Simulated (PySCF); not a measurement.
Compound: 3-chloropentane, C₅H₁₁Cl.
Z-matrix (Å and degrees, PBE0-D3(BJ)/def2-SVP geometry), rows numbered from 1:
```
C 
C   1  1.5185
C   2  1.5192  1  114.74
Cl  3  1.8136  2  109.49  1   -61.87
C   3  1.5191  2  113.32  1   175.57
C   5  1.5184  3  114.75  2  -175.57
H   1  1.0999  2  111.02  3  -179.59
H   1  1.0996  2  110.79  3    60.23
H   1  1.1017  2  111.26  3   -59.60
H   2  1.1045  1  109.87  3   120.32
H   2  1.1031  1  110.42  3  -122.77
H   3  1.1023  2  109.93  1    52.13
H   5  1.1031  3  108.34  2    60.54
H   5  1.1045  3  106.79  2   -53.57
H   6  1.1017  5  111.26  3    59.59
H   6  1.0996  5  110.79  3   -60.24
H   6  1.0999  5  111.02  3   179.57
```

Computed with PySCF 2.14.0, PBE0-D3(BJ)/def2-SVP geometry optimisation, gas phase.

Masses are those of the commonest isotopes; rigid-rotor values at the optimised geometry. The values belong to one conformer with, in the numbering `[CH3:1][CH2:2][CH:3]([Cl:4])[CH2:5][CH3:6]`, C1–C2–C3–Cl4 -62°, C2–C3–C5–C6 -176°.

What are A, B and C (cm⁻¹)?

Ia = 129.34, Ib = 268.29, Ic = 366.97 u·Å²; 505379 MHz·u·Å²/I gives 3907, 1884 and 1377 MHz, that is A = 0.13034, B = 0.06283, C = 0.04594 cm⁻¹.

What kind of rotor is it?

An asymmetric top. Ray's parameter κ = (2B − A − C)/(A − C) = -0.600; −1 is the prolate and +1 the oblate limit.

What does the inertial defect say?

Not planar: Δ = Ic − Ia − Ib = -30.67 u·Å². For a rigid frame Δ = −2 Σ m c², so Σ m c² = 15.33 u·Å² lies off the ab plane: 9.81 from hydrogen and 5.52 from heavier atoms. The atom farthest from that plane is 1.41 Å away.

Give the other two planar moments, Paa and Pbb, and the rms extents of the mass along the axes.

Paa = Σ m a² = (Ib + Ic − Ia)/2 = 252.96 and Pbb = Σ m b² = (Ia + Ic − Ib)/2 = 114.00 u·Å². With the mass M = 106.05 u, the rms extents √(P/M) along a, b and c are 1.54, 1.04, 0.38 Å.

Which types of transition are allowed, and where do some lines up to J = 5 fall?

The dipole components are |μa| = 0.00 D, |μb| = 1.93 D, |μc| = 0.21 D; the mirror of this Cs structure is the bc plane, so μa vanishes by symmetry and there are no a-type lines. Intensities carry the squares of the components, which stand as 1.00 : 0.01 (b : c). Some lines, for components of 0.1 D or more:

| type | branch | J(Ka,Kc) | MHz | lower level (cm⁻¹) |
| --- | --- | --- | --- | --- |
| c | Q | 5(1,5) ← 5(0,5) | 380 | 1.552 |
| c | Q | 4(1,4) ← 4(0,4) | 684 | 1.050 |
| c | Q | 3(1,3) ← 3(0,3) | 1113 | 0.639 |
| b | R | 4(2,2) ← 3(3,1) | 2676 | 1.338 |
| b | Q | 2(1,1) ← 2(0,2) | 3120 | 0.324 |
| c | Q | 5(2,4) ← 5(1,4) | 3496 | 1.810 |
| b | R | 1(1,1) ← 0(0,0) | 5285 | 0.000 |
| c | Q | 3(2,2) ← 3(1,2) | 5369 | 0.777 |
| b | Q | 5(2,3) ← 5(1,4) | 5870 | 1.810 |
| c | Q | 5(3,3) ← 5(2,3) | 9662 | 2.006 |
| c | Q | 4(3,2) ← 4(2,2) | 10512 | 1.427 |
| b | Q | 4(3,1) ← 4(2,2) | 10572 | 1.427 |
| b | R | 3(1,3) ← 2(0,2) | 10575 | 0.324 |
| c | Q | 3(3,1) ← 3(2,1) | 11029 | 0.970 |
| b | R | 5(1,4) ← 4(2,3) | 12623 | 1.389 |
| b | R | 2(2,1) ← 1(1,0) | 13100 | 0.193 |
| c | Q | 5(4,2) ← 5(3,2) | 15555 | 2.336 |
| c | Q | 5(5,1) ← 5(4,1) | 20315 | 2.855 |
| b | Q | 5(5,0) ← 5(4,1) | 20315 | 2.855 |
| b | R | 5(2,4) ← 4(1,3) | 20605 | 1.240 |
| b | R | 3(3,1) ← 2(2,0) | 21133 | 0.633 |
| c | R | 5(2,3) ← 4(1,3) | 22980 | 1.240 |
| c | R | 5(3,2) ← 4(2,2) | 27258 | 1.427 |
| b | R | 5(3,2) ← 4(2,3) | 28390 | 1.389 |
| c | R | 5(4,1) ← 4(3,1) | 32248 | 1.780 |
| c | R | 5(4,2) ← 4(3,2) | 32302 | 1.778 |
| b | R | 5(5,1) ← 4(4,0) | 36811 | 2.305 |
| c | R | 5(5,1) ← 4(4,1) | 36811 | 2.305 |

Estimate the classical rotational partition function at 50 K, 298.15 K and 500 K.

Point group Cs, symmetry number σ = 1; q = (√π/σ)·√((kT/h)³/(ABC)), k/h = 20836.6 MHz/K: 18700 at 50 K, 273000 at 298.15 K, 592000 at 500 K.

Whether it is a minimum is left open (no frequencies). Zero-point vibration and centrifugal distortion are left out. A rigid rotor knows nothing of internal rotation, which can split or shift real lines. Quadrupole hyperfine structure (35Cl) is left out.

The run took 45 s on Arm Neoverse V1, one thread, no GPU, shared host with 32 logical CPUs at a one-minute load of 14, and the process peaked at 0.71 GiB of memory. That covers the optimisation of the geometry.
